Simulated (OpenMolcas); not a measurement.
**HS (SMILES [SH]), step by step**

Aim: a series of 9 runs (ROHF/pcseg-0, CASSCF(7,5)/pcseg-0, CASPT2(7,5)/pcseg-0, CASPT2[IPEA 0](7,5)/pcseg-0, SC-NEVPT2(7,5)/pcseg-0, PC-NEVPT2(7,5)/pcseg-0, MC-PDFT[tPBE](7,5)/pcseg-0, MRCI(7,5)/pcseg-0, and more) of HS. 

Program for the calculation: OpenMolcas 26.06.

## Step 1: The molecule

HS has 2 atoms, charge 0, and is taken as a doublet. SMILES: `[SH]`. The S1–H2 distance was set to 2.018 Å, away from the relaxed value.

Bond lengths: S1–H2 2.018 Å.

## Step 2: The energy at ROHF/pcseg-0 (run 1)

Input file step1.input:

```
* HS Hartree-Fock
&GATEWAY
BasLib = $CurrDir
Coord
2
angstrom
S        1.149151      -0.375630       0.590936
H       -0.574560       0.187810      -0.295460
Basis = pcseg-0
Group = NoSym
&SEWARD
&SCF
UHF
Spin = 2
PrOrbitals = 1 1
&RASSCF
FileOrb = $Project.UnaOrb
Spin = 2
Nactel = 1 0 0
Inactive = 8
Ras2 = 1
OutOrbitals = Canonical
OrbListing = Nothing
```

The basis set pcseg-0 is read from a file made from the Basis Set Exchange's data (not shown).

Launch:

```bash
export MOLCAS_MEM=1860
pymolcas step1.input > step1.log
```

The log of the run:

```text
--- Start Module: gateway ---
[...]
--- Stop Module: gateway /rc=_RC_ALL_IS_WELL_ ---
[...]
      Basis functions           15
[...]
--- Start Module: scf ---
[...]
       Convergence after  49 Iterations
[...]
::    Total SCF energy                               -397.5018243821
[...]
      Total spin, S                                     0.6996815507
[...]
--- Stop Module: scf /rc=_RC_ALL_IS_WELL_ ---
[...]
--- Start Module: rasscf ---
[...]
      Number of active orbitals                  1
[...]
      Spin quantum number                      0.5
[...]
      Active orbitals                            1
[...]
      Number of CSFs                             1
[...]
      Number of root(s) required                 1
[...]
      Convergence after  9 iterations
[...]
      printout of CI-coefficients larger than  0.05 for root  1
      energy=    -397.497719
      conf/sym  1     Coeff  Weight
             1  u   1.00000 1.00000
      Natural orbitals and occupation numbers for root  1
      sym 1:   1.000000
      ************************************************************************************************************************
      *                                                    Final results                                                     *
[...]
::    RASSCF root number  1 Total energy:   -397.49771926
[...]
      Total electronic charge=   17.000000
      Total            charge=   -0.000000
[...]
      Dipole Moment (debye):
      Origin of the operator (angstrom)=    1.0965   -0.3584    0.5638
                   X= -6.9358E-01               Y=  2.2671E-01               Z= -3.5666E-01           Total=  8.1219E-01
      Quadrupole Moment (debye*angstrom):
[...]
--- Stop Module: rasscf /rc=_RC_ALL_IS_WELL_ ---
[...]
```

Run time: 4.5 s. Hardware: 1 thread of Intel Xeon Platinum 8259CL at 2.50GHz (Skylake/Cascade Lake), shared host; peak memory 0.37 GiB.

## Step 3: The energy at CASSCF(7,5)/pcseg-0 (run 2)

Input file step2.inp:

```
* HS CASSCF

&GATEWAY
 BASLIB = $CurrDir
 COORD
 2
 angstrom
 S        1.149151      -0.375630       0.590936
 H       -0.574560       0.187810      -0.295460
 BASIS = pcseg-0
 GROUP = NoSym

&SEWARD

&RASSCF
 FILEORB = $CurrDir/step1.RasOrb
 SPIN = 2
 NACTEL = 7 0 0
 INACTIVE = 5
 RAS2 = 5
 ORBLISTING = Nothing
```

The basis set pcseg-0 is read from a file made from the Basis Set Exchange's data (not shown).

Launch:

```bash
export MOLCAS_MEM=1860
pymolcas step2.inp > step2.log
```

The log of the run:

```text
--- Start Module: gateway ---
[...]
--- Stop Module: gateway /rc=_RC_ALL_IS_WELL_ ---
--- Start Module: seward ---
[...]
      Basis functions           15
--- Stop Module: seward /rc=_RC_ALL_IS_WELL_ ---
--- Start Module: rasscf ---
[...]
      Number of active orbitals                  5
[...]
      Spin quantum number                      0.5
[...]
      Active orbitals                            5
[...]
      Number of CSFs                            40
[...]
      Number of root(s) required                 1
[...]
      Convergence after  7 iterations
[...]
      printout of CI-coefficients larger than  0.05 for root  1
      energy=    -397.547390
      conf/sym  11111     Coeff  Weight
             1  222u0  -0.94604 0.89499
             8  2u2du  -0.11836 0.01401
             9  2u2ud  -0.06826 0.00466
            22  202u2  -0.29239 0.08549
      Natural orbitals and occupation numbers for root  1
      sym 1:   1.998897   1.810317   1.999623   1.000000   0.191163
      ************************************************************************************************************************
      *                                                    Final results                                                     *
[...]
::    RASSCF root number  1 Total energy:   -397.54739015
[...]
      Total electronic charge=   17.000000
      Total            charge=   -0.000000
[...]
      Dipole Moment (debye):
      Origin of the operator (angstrom)=    1.0965   -0.3584    0.5638
                   X= -3.8052E-01               Y=  1.2438E-01               Z= -1.9568E-01           Total=  4.4560E-01
      Quadrupole Moment (debye*angstrom):
[...]
--- Stop Module: rasscf /rc=_RC_ALL_IS_WELL_ ---
[...]
```

Wall time 2.2 s (1 thread of Intel Xeon Platinum 8259CL at 2.50GHz (Skylake/Cascade Lake), shared host); peak memory 0.37 GiB.

Run 3 isn't shown in full; the table further down has it.

## Step 4: A single-point energy at CASPT2[IPEA 0](7,5)/pcseg-0 (run 4)

Input file step4.inp:

```
* HS CASPT2

&GATEWAY
 BasLib=$CurrDir
 Coord
 2
 angstrom
 S        1.149151      -0.375630       0.590936
 H       -0.574560       0.187810      -0.295460
 Basis=pcseg-0
 Group=NoSym

&SEWARD

&RASSCF
 FileOrb=$CurrDir/step2.RasOrb
 Spin=2
 Nactel=7 0 0
 Inactive=5
 Ras2=5
 OrbListing=Nothing

&CASPT2
 IPEA=0
 Imaginary=0.1
 Frozen=5
```

The basis set pcseg-0 is read from a file made from the Basis Set Exchange's data (not shown).

Launch:

```bash
export MOLCAS_MEM=1860
pymolcas step4.inp > step4.log
```

The log of the run:

```text
--- Start Module: gateway ---
[...]
--- Stop Module: gateway /rc=_RC_ALL_IS_WELL_ ---
[...]
      Basis functions           15
[...]
--- Start Module: rasscf ---
[...]
      Number of active orbitals                  5
[...]
      Spin quantum number                      0.5
[...]
      Active orbitals                            5
[...]
      Number of CSFs                            40
[...]
      Number of root(s) required                 1
[...]
      Convergence after  4 iterations
[...]
      printout of CI-coefficients larger than  0.05 for root  1
      energy=    -397.547390
      conf/sym  11111     Coeff  Weight
             1  222u0  -0.94604 0.89499
             8  2u2du  -0.11836 0.01401
             9  2u2ud  -0.06826 0.00466
            22  202u2  -0.29239 0.08549
      Natural orbitals and occupation numbers for root  1
      sym 1:   1.998897   1.810316   1.999623   1.000000   0.191163
      ************************************************************************************************************************
      *                                                    Final results                                                     *
[...]
::    RASSCF root number  1 Total energy:   -397.54739015
[...]
      Total electronic charge=   17.000000
      Total            charge=   -0.000000
[...]
      Dipole Moment (debye):
      Origin of the operator (angstrom)=    1.0965   -0.3584    0.5638
                   X= -3.8053E-01               Y=  1.2438E-01               Z= -1.9568E-01           Total=  4.4560E-01
      Quadrupole Moment (debye*angstrom):
[...]
--- Stop Module: rasscf /rc=_RC_ALL_IS_WELL_ ---
--- Start Module: caspt2 ---
[...]
      E2 (Variational):          -0.0245515074
      Total energy:            -397.5719416614
[...]
      Reference weight:           0.99056
[...]
::    CASPT2 Root  1     Total energy:   -397.57194166
[...]
```

It took 3.3 s on 1 thread of Intel Xeon Platinum 8259CL at 2.50GHz (Skylake/Cascade Lake), shared host; peak memory 0.37 GiB.

Runs 5 to 8 aren't shown in full; the table further down has their settings and results.

## Step 5: A single-point energy at MRACPF(7,5)/pcseg-0 (run 9)

Input file step9.input:

```
* HS MR-ACPF

&gateway
 baslib=$CurrDir
 coord
 2
 angstrom
 S        1.149151      -0.375630       0.590936
 H       -0.574560       0.187810      -0.295460
 basis=pcseg-0
 group=NoSym

&seward

&rasscf
 fileorb=$CurrDir/step2.RasOrb
 spin=2
 nactel=7 0 0
 inactive=5
 ras2=5
 orblisting=Nothing

&motra
 lumorb
 frozen=5

&guga
 electrons=7
 spin=2
 inactive=0
 active=5
 ciall=1

&mrci
 acpf
```

The basis set pcseg-0 is read from a file made from the Basis Set Exchange's data (not shown).

Launch:

```bash
export MOLCAS_MEM=1860
pymolcas step9.input > step9.log
```

The log of the run:

```text
--- Start Module: gateway ---
[...]
--- Stop Module: gateway /rc=_RC_ALL_IS_WELL_ ---
[...]
      Basis functions           15
[...]
      Number of active orbitals                  5
[...]
      Spin quantum number                      0.5
[...]
      Active orbitals                            5
[...]
      Number of CSFs                            40
[...]
      Number of root(s) required                 1
[...]
      Convergence after  4 iterations
[...]
      printout of CI-coefficients larger than  0.05 for root  1
      energy=    -397.547390
      conf/sym  11111     Coeff  Weight
             1  222u0  -0.94604 0.89499
             8  2u2du  -0.11836 0.01401
             9  2u2ud  -0.06826 0.00466
            22  202u2  -0.29239 0.08549
      Natural orbitals and occupation numbers for root  1
      sym 1:   1.998897   1.810316   1.999623   1.000000   0.191163
      ************************************************************************************************************************
      *                                                    Final results                                                     *
[...]
::    RASSCF root number  1 Total energy:   -397.54739015
[...]
      Dipole Moment (debye):
      Origin of the operator (angstrom)=    1.0965   -0.3584    0.5638
                   X= -3.8053E-01               Y=  1.2438E-01               Z= -1.9568E-01           Total=  4.4560E-01
      Quadrupole Moment (debye*angstrom):
[...]
--- Start Module: guga ---
[...]
       USE THE DEFAULT ACPF G-VALUE GFAC=  0.28571428571428570
[...]
    MR ACPF CALCULATION.
[...]
            REFERENCE CI ENERGY:  -397.54739015
[...]
        ACPF CORRELATION ENERGY:    -0.02880486
                    ACPF ENERGY:  -397.57619501
[...]
      Total electronic charge=   17.000000
      Total            charge=   -0.000000
[...]
  ACPF State   1     Total energy:   -397.57619501
[...]
```

Run time: 3.3 s. Hardware: 1 thread of Intel Xeon Platinum 8259CL at 2.50GHz (Skylake/Cascade Lake), shared host; peak memory 0.37 GiB.

## Step 6: Overview of the runs

```tsv
run	level	active rule	inactive	energy (Eh)	dipole moment (D) of the reference	wall time
1	ROHF/pcseg-0	–	–	-397.497719	0.81	4.5 s
2	CASSCF(7,5)/pcseg-0	full valence	5	-397.547390	0.45	2.2 s
3	CASPT2(7,5)/pcseg-0	full valence	5	-397.571277	0.45	3.3 s
4	CASPT2[IPEA 0](7,5)/pcseg-0	full valence	5	-397.571942	0.45	3.3 s
5	SC-NEVPT2(7,5)/pcseg-0	full valence	5	-397.568510	0.45	2.6 s
6	PC-NEVPT2(7,5)/pcseg-0	full valence	5	-397.568704	0.45	3 s
7	MC-PDFT[tPBE](7,5)/pcseg-0	full valence	5	-398.021705	0.45	2.6 s
8	MRCI(7,5)/pcseg-0	full valence	5	-397.575929	0.45	2.9 s
9	MRACPF(7,5)/pcseg-0	full valence	5	-397.576195	0.45	3.3 s
```

## Step 7: Results

| quantity | value |
| --- | --- |
| run 9, MRACPF(7,5)/pcseg-0: total energy | -397.57620 Eh |
| run 9, MRACPF(7,5)/pcseg-0: dipole moment (CASSCF density) | 0.45 D |

In words: Below the ROHF energy at the same shape and in the same basis (pcseg-0): CASSCF(7,5) -49.7 mEh; CASPT2(7,5) -73.6 mEh; CASPT2[IPEA 0](7,5) -74.2 mEh; SC-NEVPT2(7,5) -70.8 mEh; PC-NEVPT2(7,5) -71.0 mEh; MRCI(7,5) -78.2 mEh. Active-space methods hold only the correlation inside their space unless a perturbation or CI step follows. All runs together took 28 s, the longest 4.5 s.
